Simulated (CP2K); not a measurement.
**C2H3Cl (SMILES C=CCl): GFN1-xTB**

Aim: the energy change on altering one bond length of C2H3Cl at GFN1-xTB, from 2 runs. 

The calculation is run with CP2K 2026.2.

7 further runs of the same task are left out: 3 that didn't finish, 4 set aside as unsound or not needed.

**1. The system as given**

C2H3Cl: 6 atoms, total charge 0, spin state singlet. As SMILES, `C=CCl`. Geometry: relaxed at PBE0-D4/def2-TZVP.

Bond lengths: C1–C2 1.320 Å, C2–Cl3 1.721 Å, C1–H4 1.083 Å, C1–H5 1.083 Å, C2–H6 1.083 Å. Angles: C1–C2–Cl3 123.5°, C1–C2–H6 123.6°, Cl3–C2–H6 112.9°, C2–C1–H4 122.1°, C2–C1–H5 119.4°, H4–C1–H5 118.4°.

**2. A single-point energy at GFN1-xTB**

File run.inp:

```
&GLOBAL
   PROJECT run
   RUN_TYPE ENERGY
   PRINT_LEVEL MEDIUM
&END GLOBAL
&FORCE_EVAL
   METHOD QS
   &DFT
      ! Quickstep
      &QS
         METHOD XTB
         EPS_DEFAULT 1.0E-10
         &XTB
            GFN_TYPE TBLITE
            &TBLITE
               METHOD GFN1
            &END TBLITE
            CHECK_ATOMIC_CHARGES F
         &END XTB
      &END QS
      ! no periodic images
      &POISSON
         PERIODIC NONE
         POISSON_SOLVER ANALYTIC
      &END POISSON
      &SCF
         SCF_GUESS ATOMIC
         EPS_SCF 1.0E-07
         MAX_SCF 150
         ADDED_MOS 4
         &DIAGONALIZATION
            ALGORITHM STANDARD
         &END DIAGONALIZATION
         &MIXING
            METHOD DIRECT_P_MIXING
            ALPHA 0.4
         &END MIXING
      &END SCF
      ! extra output
      &PRINT
         &MOMENTS
            PERIODIC F
            REFERENCE COM
            MAX_MOMENT 1
         &END MOMENTS
         &MO ON
            ENERGIES T
            OCCUPATION_NUMBERS T
            NDIGITS 6
            &EACH
               QS_SCF 0
            &END EACH
            ADD_LAST NUMERIC
         &END MO
         &HIRSHFELD OFF
         &END HIRSHFELD
      &END PRINT
   &END DFT
   &SUBSYS
      ! box in angstrom
      &CELL
         ABC 9.8 10.8 10.2
         PERIODIC NONE
      &END CELL
      &COORD
         C     -0.461860     0.202020    -0.539180
         C      0.378470    -0.011560     0.455830
         Cl     0.897380    -1.579540     0.939640
         H     -0.883050    -0.607730    -1.121290
         H     -0.744690     1.217510    -0.788270
         H      0.813760     0.779300     1.053260
      &END COORD
      &TOPOLOGY
         &CENTER_COORDINATES
         &END CENTER_COORDINATES
      &END TOPOLOGY
   &END SUBSYS
&END FORCE_EVAL
```

On the command line:

```sh
$ OMP_NUM_THREADS=1 cp2k.psmp -i run.inp > run.out 2>&1
```

Log:

```text
CP2K| version string:                                       CP2K version 2026.2
[...]
 GLOBAL| Method name                                                        CP2K
[...]
 GLOBAL| Run type                                                         ENERGY
[...]
                             - Atoms:                                          6
[...]
                             - Spherical basis functions:                     23
[...]
 Number of electrons:                                                         18
[...]
  *** SCF run converged in    10 steps ***
[...]
  Fermi energy:                                                -0.28979469164948
[...]
 TB_DIPOLE| Moment [Debye]         -0.32859630       1.02742825      -0.30323268
 TB_DIPOLE| Derivative [a.u.]       0.00000000       0.00000000       0.00000000
[...]
 ENERGY| Total FORCE_EVAL ( QS ) energy [hartree]            -10.058663701691362
[...]
```

Wall time 0.22 s (1 thread of Arm Neoverse V2, shared host).

**3. The distorted shape at the same level**

File job.inp:

```
&GLOBAL
  PROJECT_NAME job
  RUN_TYPE ENERGY
  PRINT_LEVEL MEDIUM
&END GLOBAL

&FORCE_EVAL
  METHOD QUICKSTEP
  &DFT
    CHARGE 0
    MULTIPLICITY 1
    &QS
      METHOD XTB
      EPS_DEFAULT 1.0E-10
      &XTB
        GFN_TYPE TBLITE
        &TBLITE
          METHOD GFN1
        &END TBLITE
        CHECK_ATOMIC_CHARGES F
      &END XTB
    &END QS
    &POISSON
      PERIODIC NONE
      POISSON_SOLVER ANALYTIC
    &END POISSON
    &SCF
      SCF_GUESS ATOMIC
      EPS_SCF 1.0E-07
      MAX_SCF 150
      ADDED_MOS 4
      &DIAGONALIZATION
        ALGORITHM STANDARD
      &END DIAGONALIZATION
      &MIXING
        METHOD DIRECT_P_MIXING
        ALPHA 0.4
      &END MIXING
    &END SCF
    &PRINT
      &MOMENTS
        PERIODIC F
        REFERENCE COM
        MAX_MOMENT 1
      &END MOMENTS
      &MO ON
        ENERGIES T
        OCCUPATION_NUMBERS T
        NDIGITS 6
        &EACH
          QS_SCF 0
        &END EACH
        ADD_LAST NUMERIC
      &END MO
      &HIRSHFELD OFF
      &END HIRSHFELD
    &END PRINT
  &END DFT
  &SUBSYS
    &CELL
      ABC [angstrom] 9.8 10.8 10.3
      PERIODIC NONE
    &END CELL
    &COORD
      C     -0.398662     0.323520    -0.451837
      C      0.441668     0.109940     0.543173
      Cl     0.960578    -1.458040     1.026983
      H     -0.883050    -0.607730    -1.121290
      H     -0.681492     1.339010    -0.700927
      H      0.876958     0.900800     1.140603
    &END COORD
    &TOPOLOGY
      &CENTER_COORDINATES
      &END CENTER_COORDINATES
    &END TOPOLOGY
  &END SUBSYS
&END FORCE_EVAL
```

On the command line:

```sh
$ OMP_NUM_THREADS=1 cp2k.psmp -i job.inp -o job.out
```

Log:

```text
CP2K| version string:                                       CP2K version 2026.2
[...]
 GLOBAL| Method name                                                        CP2K
[...]
 GLOBAL| Run type                                                         ENERGY
[...]
                             - Atoms:                                          6
[...]
                             - Spherical basis functions:                     23
[...]
 Number of electrons:                                                         18
[...]
  *** SCF run converged in    11 steps ***
[...]
  Fermi energy:                                                -0.28977876471759
[...]
 TB_DIPOLE| Moment [Debye]         -0.29942867       1.05479811      -0.26553193
 TB_DIPOLE| Derivative [a.u.]       0.00000000       0.00000000       0.00000000
[...]
 ENERGY| Total FORCE_EVAL ( QS ) energy [hartree]            -10.046092960881987
[...]
```

Wall time 0.22 s (1 thread of Arm Neoverse V2, shared host).

**4. Results**

Level: GFN1-xTB.

```
                                                         quantity         value
                                        first shape: total energy  -10.05866 Eh
           first shape: dipole moment (from atomic charges alone)        1.12 D
                                         first shape: HOMO energy     -11.87 eV
                                         first shape: LUMO energy      -6.99 eV
                                       first shape: HOMO–LUMO gap       4.88 eV
                                   first shape: dispersion energy  -3.79 kJ/mol
                                    distorted shape: total energy  -10.04609 Eh
       distorted shape: dipole moment (from atomic charges alone)        1.13 D
                                     distorted shape: HOMO energy     -11.86 eV
                                     distorted shape: LUMO energy      -6.99 eV
                                   distorted shape: HOMO–LUMO gap       4.88 eV
                               distorted shape: dispersion energy  -3.80 kJ/mol
energy change with the C1–H4 bond stretched from 1.083 to 1.245 Å      0.342 eV
```

With the C1–H4 bond stretched from 1.083 to 1.245 Å the energy rises by 0.34 eV (33.0 kJ/mol). The first shape isn't relaxed at this level, so the change isn't measured from a minimum. The dipole (first shape) comes from point charges on the atoms alone, without atomic dipoles, so it is partial. The dipole (distorted shape) comes from point charges on the atoms alone, without atomic dipoles, so it is partial.
